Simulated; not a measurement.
**Molecular dynamics of C2H, charge -1**

Input:

```yaml
crystal:
  periodic: [false, false, false]
  atoms:
    - { symbol: C, position_ang: [0.630598, 0.897601, 0.446211] }
    - { symbol: C, position_ang: [-0.029951, -0.0426, -0.020987] }
    - { symbol: H, position_ang: [-0.600657, -0.854991, -0.425224] }
total_charge: -1
basis:
  gaussian: { orbitals: def2-mTZVP }
hamiltonian:
  xc: pbe0
md:
  timestep: 0.5
  n_steps: 500
  ensemble: nvt_langevin
  temperature: 500.0
  initial_velocities: maxwell_boltzmann
  seed: 438642
  friction: 0.005
scf:
  lower_state_search: "off"
```

Run as:

```bash
$ dft run input.yaml --threads 1 --pin off --max-ram 2048MiB --backend cpu --events-out ev --progress --plain --runs-dir out
```

It starts from a relaxed structure.

Output, in part (step lines, the closing report, with atoms numbered from 0):

```
md step     0: t =     0.00 fs  T =   333.3 K  F+E_penalty+E_count = -2085.30091041 eV  E_kin = 0.129260 eV  (12 SCF iters)
md step     1: t =     0.50 fs  T =   346.1 K  F+E_penalty+E_count = -2085.30054678 eV  E_kin = 0.134209 eV  (16 SCF iters)
md step     2: t =     1.00 fs  T =   351.4 K  F+E_penalty+E_count = -2085.29939298 eV  E_kin = 0.136282 eV  (16 SCF iters)
md step     3: t =     1.50 fs  T =   329.9 K  F+E_penalty+E_count = -2085.29739163 eV  E_kin = 0.127920 eV  (16 SCF iters)
md step     4: t =     2.00 fs  T =   321.1 K  F+E_penalty+E_count = -2085.29449508 eV  E_kin = 0.124506 eV  (16 SCF iters)
md step     5: t =     2.50 fs  T =   298.0 K  F+E_penalty+E_count = -2085.29075500 eV  E_kin = 0.115562 eV  (16 SCF iters)
md step     6: t =     3.00 fs  T =   290.1 K  F+E_penalty+E_count = -2085.28647076 eV  E_kin = 0.112482 eV  (16 SCF iters)
md step     7: t =     3.50 fs  T =   295.1 K  F+E_penalty+E_count = -2085.28161871 eV  E_kin = 0.114452 eV  (16 SCF iters)
[... lines left out ...]
md step   497: t =   248.50 fs  T =   491.3 K  F+E_penalty+E_count = -2085.26143451 eV  E_kin = 0.190508 eV  (16 SCF iters)
md step   498: t =   249.00 fs  T =   480.4 K  F+E_penalty+E_count = -2085.26196412 eV  E_kin = 0.186276 eV  (15 SCF iters)
md step   499: t =   249.50 fs  T =   476.5 K  F+E_penalty+E_count = -2085.26525718 eV  E_kin = 0.184772 eV  (17 SCF iters)
md step   500: t =   250.00 fs  T =   482.3 K  F+E_penalty+E_count = -2085.26949603 eV  E_kin = 0.187040 eV  (17 SCF iters)
Total energy: -2085.26951486 eV, -76.6322412248 hartree
Atom 0 at     0.759448     0.694760     0.887622 Å, force     0.348926     0.152194     0.990650 eV/Å
Atom 1 at     0.186023     0.562306    -0.192164 Å, force    -0.356078    -0.291177    -1.644020 eV/Å
Atom 2 at    -0.118077     0.393210    -1.225406 Å, force     0.007152     0.138983     0.653370 eV/Å
Dipole moment:    -0.243341    -0.097402    -0.650162 e Å
```

The steps, from the saved trajectory:

```tsv
time (fs)	T (K)	potential energy less start (eV)
0.0	333	0.000
8.0	237	0.071
16.0	39	0.134
24.0	353	0.049
32.0	333	0.004
40.0	120	0.084
48.0	48	0.117
56.0	348	0.016
64.0	241	0.038
72.0	83	0.112
80.0	171	0.079
88.0	331	0.012
96.0	172	0.038
104.0	75	0.095
112.0	205	0.066
120.0	233	0.033
128.0	252	0.034
136.0	91	0.093
144.0	239	0.072
152.0	311	0.051
160.0	200	0.063
168.0	148	0.077
176.0	210	0.041
184.0	332	0.008
192.0	349	0.027
200.0	279	0.057
208.0	276	0.041
216.0	309	0.026
224.0	264	0.078
232.0	188	0.109
240.0	285	0.060
248.0	513	0.036
```

All steps were run. The mean temperature of the second half is 48 % below the set value. A run of 0.25 ps of so small a system gives no equilibrium averages. Limits of this set-up: an anion without diffuse functions, the dipole of an ion depends on the origin.

The same pairs are bonded in the first frame and the last. Pairs count as bonded within 1.25 times the sum of covalent radii (0.12 Å more for H–H).

Last frame:

```xyz
3
Properties=species:S:1:pos:R:3
C 0.759 0.695 0.888
C 0.186 0.562 -0.192
H -0.118 0.393 -1.225
```

The run took 2.8 min on 1 CPU thread of a shared host.
